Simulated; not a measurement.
**Nudged elastic band run: CH3Cl2**

input.yaml

```yaml
crystal:
  periodic: [false, false, false]
  atoms:
    - { symbol: H, position_ang: [0.159976, 0.552844, -0.046491] }
    - { symbol: C, position_ang: [-0.123615, -0.450853, 0.296325] }
    - { symbol: Cl, position_ang: [1.082281, -1.613945, -0.33689] }
    - { symbol: Cl, position_ang: [-1.791842, -0.778139, -0.267441] }
    - { symbol: H, position_ang: [0.789997, 2.808379, -1.036718] }
    - { symbol: H, position_ang: [-0.116796, -0.518385, 1.391316] }
magnetization:
  spin_polarized: true
  initial_magnetization: 1
basis:
  gaussian: { orbitals: "6-31G*" }
hamiltonian:
  xc: pbe
neb:
  order_check: false
  images: 5
  f_tol: 0.05
  max_iterations: 60
  final_atoms:
    - { symbol: H, position_ang: [0.4917959, 1.73677666, -0.52228285] }
    - { symbol: C, position_ang: [-0.23075969, -0.82560006, 0.36585678] }
    - { symbol: Cl, position_ang: [1.0108536, -1.82268561, -0.28225641] }
    - { symbol: Cl, position_ang: [-1.84084206, -0.99326157, -0.21346035] }
    - { symbol: H, position_ang: [0.68581143, 2.42496251, -0.75552234] }
    - { symbol: H, position_ang: [-0.11685817, -0.52029092, 1.40776617] }
  initial_path:
    images:
      - { positions_ang: [[0.159976, 0.552844, -0.046491], [-0.123615, -0.450853, 0.296325], [1.082281, -1.613945, -0.33689], [-1.791842, -0.778139, -0.267441], [0.789997, 2.808379, -1.036718], [-0.116796, -0.518385, 1.391316]] }
      - { positions_ang: [[0.19515101, 0.67886225, -0.11493567], [-0.11342809, -0.41352791, 0.27146946], [1.08015041, -1.56854281, -0.35030914], [-1.76631795, -0.74057598, -0.28160906], [0.69739634, 2.47739646, -0.88719708], [-0.09295071, -0.43371102, 1.36268248]] }
      - { positions_ang: [[0.23032602, 0.8048805, -0.18338033], [-0.10324119, -0.37620281, 0.24661393], [1.07801983, -1.52314061, -0.36372828], [-1.74079391, -0.70301296, -0.29577712], [0.60479567, 2.14641392, -0.73767617], [-0.06910543, -0.34903704, 1.33404897]] }
      - { positions_ang: [[0.26550102, 0.93089875, -0.251825], [-0.09305428, -0.33887772, 0.22175839], [1.07588924, -1.47773842, -0.37714741], [-1.71526986, -0.66544993, -0.30994518], [0.51219501, 1.81543138, -0.58815525], [-0.04526014, -0.26436306, 1.30541545]] }
      - { positions_ang: [[0.34093265, 1.19952472, -0.34197762], [-0.13895608, -0.5011185, 0.26979119], [1.05421069, -1.59272082, -0.34551708], [-1.75712726, -0.77472048, -0.27778357], [0.57006715, 2.01860842, -0.64394428], [-0.06912615, -0.34967234, 1.33953236]] }
      - { positions_ang: [[0.41636427, 1.46815069, -0.43213023], [-0.18485788, -0.66335928, 0.31782399], [1.03253215, -1.70770322, -0.31388675], [-1.79898466, -0.88399102, -0.24562196], [0.62793929, 2.22178547, -0.69973331], [-0.09299216, -0.43498163, 1.37364926]] }
      - { positions_ang: [[0.4917959, 1.73677666, -0.52228285], [-0.23075969, -0.82560006, 0.36585678], [1.0108536, -1.82268561, -0.28225641], [-1.84084206, -0.99326157, -0.21346035], [0.68581143, 2.42496251, -0.75552234], [-0.11685817, -0.52029092, 1.40776617]] }
```

Run as:

```bash
$ dft run input.yaml --threads 2 --pin off --max-ram 3072MiB --backend cpu --events-out ev --progress --plain --runs-dir out
```

Output, in part (warnings, iteration lines, the closing report on the highest movable image, with atoms numbered from 0):

```
NEB end point (image 0): max|allowed force component| = 1.175e-2 eV/Å (the criterion of neb.relax_end_points is 1.000e-2)
NEB end point (image 6): max|allowed force component| = 7.375e-3 eV/Å (the criterion of neb.relax_end_points is 1.000e-2)
NEB iter   1: max|band force component| = 2.869e0 eV/Å  barrier→ = 0.4079 eV  barrier← = 0.6565 eV  Δτ_max = 0.2000 Å  (194 SCF iters)
NEB iter   2: max|band force component| = 1.456e0 eV/Å  barrier→ = 0.2248 eV  barrier← = 0.4734 eV  Δτ_max = 0.1327 Å  (151 SCF iters)
NEB iter   3: max|band force component| = 5.433e-1 eV/Å  barrier→ = 0.1649 eV  barrier← = 0.4135 eV  Δτ_max = 0.0401 Å  (150 SCF iters)
NEB iter   4: max|band force component| = 6.437e-1 eV/Å  barrier→ = 0.1500 eV  barrier← = 0.3986 eV  CI = image 3  Δτ_max = 0.1656 Å  (153 SCF iters)
NEB iter   5: max|band force component| = 5.576e-1 eV/Å  barrier→ = 0.2331 eV  barrier← = 0.4817 eV  CI = image 3  Δτ_max = 0.0643 Å  (149 SCF iters)
NEB iter   6: max|band force component| = 5.337e-1 eV/Å  barrier→ = 0.2015 eV  barrier← = 0.4500 eV  CI = image 3  Δτ_max = 0.0544 Å  (143 SCF iters)
NEB iter   7: max|band force component| = 2.102e-1 eV/Å  barrier→ = 0.2038 eV  barrier← = 0.4524 eV  CI = image 3  Δτ_max = 0.0354 Å  (139 SCF iters)
NEB iter   8: max|band force component| = 6.203e-2 eV/Å  barrier→ = 0.2040 eV  barrier← = 0.4525 eV  CI = image 3  Δτ_max = 0.0070 Å  (137 SCF iters)
NEB iter   9: max|band force component| = 1.978e-2 eV/Å  barrier→ = 0.2036 eV  barrier← = 0.4522 eV  CI = image 3  Δτ_max = 0.0000 Å  (257 SCF iters)
Total energy: -26115.50349235 eV, -959.7270516199 hartree
Atom 0 at     0.242014     0.852552    -0.239558 Å, force     0.005791     0.021980    -0.019634 eV/Å
Atom 1 at    -0.085287    -0.310283     0.202946 Å, force     0.002619     0.006705     0.020268 eV/Å
Atom 2 at     1.118205    -1.459315    -0.382163 Å, force     0.009627    -0.006200    -0.004246 eV/Å
Atom 3 at    -1.741688    -0.628150    -0.313086 Å, force    -0.011675     0.000042    -0.003780 eV/Å
Atom 4 at     0.502655     1.776407    -0.565507 Å, force    -0.004331    -0.015535     0.007139 eV/Å
Atom 5 at    -0.035897    -0.231310     1.297469 Å, force    -0.002031    -0.006991     0.000253 eV/Å
Dipole moment:     0.033829     0.097302     0.230327 e Å
```

The run converged. A vibrational analysis at the climbing image gives one clearly imaginary mode, 1154i cm⁻¹: a first-order saddle point.

Final band (atoms are numbered from 1 in the order of the input):

```tsv
image	path coordinate (Å)	energy (kJ/mol)	H1–C2 (Å)	H1–H5 (Å)
0	0.00	0.0	1.10	2.54
1	0.44	1.0	1.10	2.07
2	0.88	7.0	1.11	1.58
3	1.31	19.6	1.29	1.01
4	1.81	-12.3	1.93	0.77
5	2.32	-22.4	2.39	0.75
6	2.82	-24.0	2.81	0.75
```

Run time: 34 s on 2 threads of AMD EPYC 9R14 (Zen 4), with other jobs on the host, peak memory 0.14 GiB.
